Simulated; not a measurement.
Born–Oppenheimer molecular dynamics of BH4NO (7 atoms, charge 0, multiplicity 1). It starts from a relaxed structure.

Theory: RKS BHLYP-D4/def2-mTZVP.

```json
{
  "ensemble": "NVE (velocity Verlet)",
  "time step": "0.5 fs",
  "steps asked": "166",
  "starting velocities drawn for": "1000 K",
  "seed": "405459"
}
```

Frames 1 fs apart, positions in Å, forces in eV/Å.

Velocities at 70.0 fs (Å/ps):

```
B 0.73 2.79 4.52
O -0.99 3.27 -3.57
H 8.72 -38.05 10.10
N 4.60 -5.53 -0.99
H 16.17 10.29 -0.13
H -13.19 5.32 17.02
H -67.67 17.44 -5.06
```

```xyz
7
Properties=species:S:1:pos:R:3:forces:R:3 time_fs=70.0 energy_less_start_eV=0.186 T=713
B 0.035 0.053 -0.018 1.68 -0.15 -0.09
O -0.018 -0.523 1.259 -0.87 0.84 -1.45
H -0.887 -0.371 1.643 0.44 -0.25 -0.02
N 1.284 0.029 -0.721 -1.53 -0.42 1.19
H 1.999 -0.624 -0.460 0.22 0.38 -0.17
H 1.381 0.511 -1.587 0.22 -0.24 -0.19
H -0.838 0.618 -0.618 -0.16 -0.16 0.73
7
Properties=species:S:1:pos:R:3:forces:R:3 time_fs=71.0 energy_less_start_eV=0.209 T=679
B 0.036 0.056 -0.013 0.83 0.23 -0.61
O -0.019 -0.519 1.255 -0.26 0.61 -1.42
H -0.877 -0.410 1.653 -0.05 -0.09 0.09
N 1.288 0.023 -0.722 -1.96 -0.42 1.62
H 2.016 -0.612 -0.461 0.21 0.31 -0.14
H 1.369 0.515 -1.571 0.35 0.01 -0.67
H -0.905 0.634 -0.619 0.88 -0.65 1.13
7
Properties=species:S:1:pos:R:3:forces:R:3 time_fs=72.0 energy_less_start_eV=0.274 T=580
B 0.039 0.059 -0.009 0.22 0.40 -0.86
O -0.021 -0.516 1.250 0.25 0.41 -1.30
H -0.867 -0.450 1.664 -0.43 0.02 0.15
N 1.290 0.017 -0.721 -2.21 -0.27 1.66
H 2.035 -0.597 -0.463 0.18 0.24 -0.07
H 1.360 0.520 -1.562 0.41 0.11 -0.83
H -0.964 0.644 -0.610 1.56 -0.90 1.25
7
Properties=species:S:1:pos:R:3:forces:R:3 time_fs=73.0 energy_less_start_eV=0.320 T=509
B 0.041 0.062 -0.006 -0.21 0.42 -0.94
O -0.022 -0.511 1.244 0.43 0.23 -0.97
H -0.861 -0.490 1.677 -0.45 0.09 0.04
N 1.291 0.011 -0.720 -2.24 0.06 1.25
H 2.056 -0.580 -0.466 0.11 0.20 0.00
H 1.356 0.525 -1.561 0.40 -0.01 -0.58
H -1.008 0.646 -0.588 1.96 -0.98 1.19
7
Properties=species:S:1:pos:R:3:forces:R:3 time_fs=74.0 energy_less_start_eV=0.326 T=500
B 0.043 0.066 -0.004 -0.51 0.36 -0.90
O -0.023 -0.507 1.238 0.27 0.02 -0.42
H -0.859 -0.529 1.689 -0.14 0.17 -0.24
N 1.291 0.005 -0.717 -2.08 0.46 0.58
H 2.078 -0.560 -0.469 -0.03 0.18 0.07
H 1.355 0.530 -1.565 0.34 -0.27 -0.10
H -1.033 0.638 -0.555 2.13 -0.93 1.01
7
Properties=species:S:1:pos:R:3:forces:R:3 time_fs=75.0 energy_less_start_eV=0.299 T=541
B 0.045 0.070 -0.002 -0.65 0.23 -0.78
O -0.024 -0.503 1.232 0.03 -0.23 0.22
H -0.859 -0.566 1.700 0.27 0.28 -0.56
N 1.289 -0.001 -0.714 -1.76 0.79 -0.08
H 2.100 -0.539 -0.471 -0.21 0.20 0.15
H 1.357 0.533 -1.569 0.25 -0.49 0.34
H -1.039 0.621 -0.513 2.08 -0.76 0.71
7
Properties=species:S:1:pos:R:3:forces:R:3 time_fs=76.0 energy_less_start_eV=0.252 T=612
B 0.046 0.074 -0.002 -0.56 0.00 -0.55
O -0.025 -0.499 1.225 -0.05 -0.51 0.78
H -0.856 -0.601 1.704 0.50 0.39 -0.78
N 1.286 -0.006 -0.711 -1.36 0.96 -0.53
H 2.119 -0.517 -0.471 -0.41 0.19 0.24
H 1.362 0.531 -1.571 0.15 -0.58 0.56
H -1.024 0.598 -0.464 1.74 -0.46 0.28
7
Properties=species:S:1:pos:R:3:forces:R:3 time_fs=77.0 energy_less_start_eV=0.218 T=664
B 0.047 0.078 -0.001 -0.09 -0.39 -0.18
O -0.025 -0.495 1.219 0.17 -0.75 1.14
H -0.848 -0.632 1.702 0.43 0.47 -0.80
N 1.282 -0.011 -0.709 -1.00 0.98 -0.71
H 2.135 -0.492 -0.470 -0.55 0.15 0.34
H 1.368 0.524 -1.568 0.05 -0.48 0.50
H -0.994 0.569 -0.412 0.99 0.02 -0.29
7
Properties=species:S:1:pos:R:3:forces:R:3 time_fs=78.0 energy_less_start_eV=0.251 T=612
B 0.047 0.082 -0.001 0.83 -0.93 0.31
O -0.026 -0.492 1.214 0.68 -0.91 1.30
H -0.836 -0.659 1.692 0.05 0.46 -0.61
N 1.278 -0.014 -0.707 -0.71 0.87 -0.64
H 2.146 -0.466 -0.465 -0.60 0.06 0.45
H 1.375 0.512 -1.560 -0.03 -0.23 0.17
H -0.954 0.541 -0.363 -0.22 0.69 -0.98
7
Properties=species:S:1:pos:R:3:forces:R:3 time_fs=79.0 energy_less_start_eV=0.373 T=426
B 0.049 0.085 -0.001 1.97 -1.52 0.79
O -0.026 -0.489 1.210 1.32 -0.99 1.31
H -0.824 -0.681 1.677 -0.50 0.38 -0.29
N 1.273 -0.018 -0.705 -0.53 0.69 -0.42
H 2.151 -0.439 -0.456 -0.53 -0.07 0.57
H 1.381 0.497 -1.550 -0.07 0.10 -0.30
H -0.916 0.520 -0.324 -1.65 1.42 -1.66
7
Properties=species:S:1:pos:R:3:forces:R:3 time_fs=80.0 energy_less_start_eV=0.487 T=253
B 0.052 0.087 0.001 2.56 -1.82 1.02
O -0.026 -0.486 1.206 1.81 -1.03 1.34
H -0.817 -0.699 1.658 -0.93 0.28 -0.03
N 1.267 -0.021 -0.704 -0.37 0.55 -0.26
H 2.150 -0.413 -0.442 -0.40 -0.21 0.66
H 1.387 0.484 -1.543 -0.11 0.36 -0.68
H -0.894 0.512 -0.300 -2.56 1.86 -2.05
7
Properties=species:S:1:pos:R:3:forces:R:3 time_fs=81.0 energy_less_start_eV=0.463 T=289
B 0.057 0.087 0.003 1.91 -1.51 0.79
O -0.024 -0.485 1.203 1.85 -1.12 1.56
H -0.818 -0.715 1.639 -0.97 0.26 0.02
N 1.261 -0.023 -0.702 -0.12 0.53 -0.35
H 2.146 -0.389 -0.421 -0.25 -0.31 0.69
H 1.392 0.474 -1.543 -0.15 0.43 -0.76
H -0.895 0.522 -0.295 -2.26 1.71 -1.95
```

Of the whole run (83 fs, mean temperature of the second half 500 K): The conserved energy stayed within 0.59 meV per atom of its start (net change 0.036 meV per atom), so the integration is sound. The temperature averaged 0.50 of the 1000 K drawn at the start: a run that starts near a minimum puts about half its kinetic energy into the potential. A run of 0.083 ps of so small a system gives no equilibrium averages.

Run time: 5.2 min on 1 thread of Arm Neoverse V1, on a shared host, peak memory 0.12 GiB.
